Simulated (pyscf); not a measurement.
Homolytic dissociation enthalpies at 298 K of As–Ga, Ga–P, Ga–Sb bonds in 6 gas-phase molecules, in kcal/mol. PySCF, gas phase, ωB97X-D3(BJ)/def2-SVP geometries. Both columns use the same structures and thermal terms. Rows were drawn at random from the closed-shell molecules with such a bond whose radicals are computed, keep their shape and have no isomer in the data more than 5 kcal/mol lower.

```json
[
 {"row": "1", "molecule": "H₂As–Ga(AsH₂)–AsH₂", "radicals": "AsH₂• + [H₂As–Ga–AsH₂]•", "B3LYP-D3(BJ)/def2-TZVP": "55.0", "ωB97M-D3(BJ)/def2-TZVP": "56.1"},
 {"row": "2", "molecule": "H₂Ga–AsH–GaH–AsH₂", "radicals": "GaH₂• + •HAs–GaH–AsH₂", "B3LYP-D3(BJ)/def2-TZVP": "64.9", "ωB97M-D3(BJ)/def2-TZVP": "65.2"},
 {"row": "3", "molecule": "H₂P–Ga(PH₂)–PH₂", "radicals": "PH₂• + [H₂P–Ga–PH₂]•", "B3LYP-D3(BJ)/def2-TZVP": "59.6", "ωB97M-D3(BJ)/def2-TZVP": "63.1"},
 {"row": "4", "molecule": "H₂P–GaH–PH–GaH₂", "radicals": "PH₂• + [HGa–PH–GaH₂]•", "B3LYP-D3(BJ)/def2-TZVP": "61.7", "ωB97M-D3(BJ)/def2-TZVP": "?"},
 {"row": "5", "molecule": "H₃C–Ga(NH₂)–Sb(CH₃)–CH₃", "radicals": "[H₃C–Ga–NH₂]• + H₃C–Sb•–CH₃", "B3LYP-D3(BJ)/def2-TZVP": "51.6", "ωB97M-D3(BJ)/def2-TZVP": "51.4"},
 {"row": "6", "molecule": "H₂Ga–As(GaH₂)–GaH₂", "radicals": "GaH₂• + H₂Ga–As•–GaH₂", "B3LYP-D3(BJ)/def2-TZVP": "66.0", "ωB97M-D3(BJ)/def2-TZVP": "66.7"}
]
```

### Question
Fit a line that carries the B3LYP-D3(BJ) values to the last column and predict row 4.

### Answer
In the 5 complete rows the last column lies -0.2 to 3.5 kcal/mol from B3LYP-D3(BJ) (mean 1.1, median 0.7). Least squares gives y = -0.1 + 1.02·x with residuals of 1.3 kcal/mol (root mean square). For row 4: -0.1 + 1.02 × 61.7 = 62.8 kcal/mol. The computed value is 64.7 kcal/mol, 1.9 over the line. Elements up to Kr have no core potential and no relativistic terms here. Elements past Kr carry the def2 core potentials, without spin-orbit coupling.
